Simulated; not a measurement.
Species: C$_{4}$H$_{10}$B, charge 0, multiplicity 2. It need not be the lowest isomer of its formula. SMILES: C[CH]B(C)C
Coordinates optimised at B3LYP-D3(BJ)/def2-TZVP:
```
B
C 1 1.5358
H 2 1.0898 1 119.02
C 2 1.4860 3 114.04 1 -179.78
H 4 1.0896 2 112.93 3 179.14
H 4 1.0975 5 108.21 2 123.26
H 4 1.0979 5 108.17 6 113.51
C 1 1.5744 2 119.98 3 -1.20
H 8 1.0918 1 114.97 2 -5.60
H 8 1.0960 9 108.33 1 124.83
H 8 1.0978 9 107.70 10 112.94
C 1 1.5786 2 120.37 3 179.58
H 12 1.0916 1 113.55 2 -167.47
H 12 1.0940 13 108.26 1 -126.52
H 12 1.0984 13 106.82 14 -113.15
```
Charge 0, spin multiplicity 2.


Wanted: enthalpy of formation at 298 K (from the atomisation energy, B3LYP-D3(BJ)/def2-TZVP harmonic zero-point and thermal terms from the program, and the atoms' enthalpies of formation in the G2/97 table, which holds older values for B and Si; no spin-orbit terms, and no core term in the frozen-core levels), in kJ/mol. Cores are frozen in the correlated levels unless marked. Open shells are spin-unrestricted. Spin-orbit coupling is left out. Non-relativistic. The coupled-cluster limit lacks core correlation, which all-electron functionals hold. CBS(X,Y): correlation extrapolated as X^-3; Hartree-Fock from the larger set.

```csv
level,program,enthalpy of formation at 298 K (kJ/mol)
BLYP-D3(BJ)/def2-TZVPD,unnamed code + dftd3,60.2
```

Predict the CCSD(T)/CBS(cc-pVTZ,cc-pVQZ) result.

58.1 kJ/mol
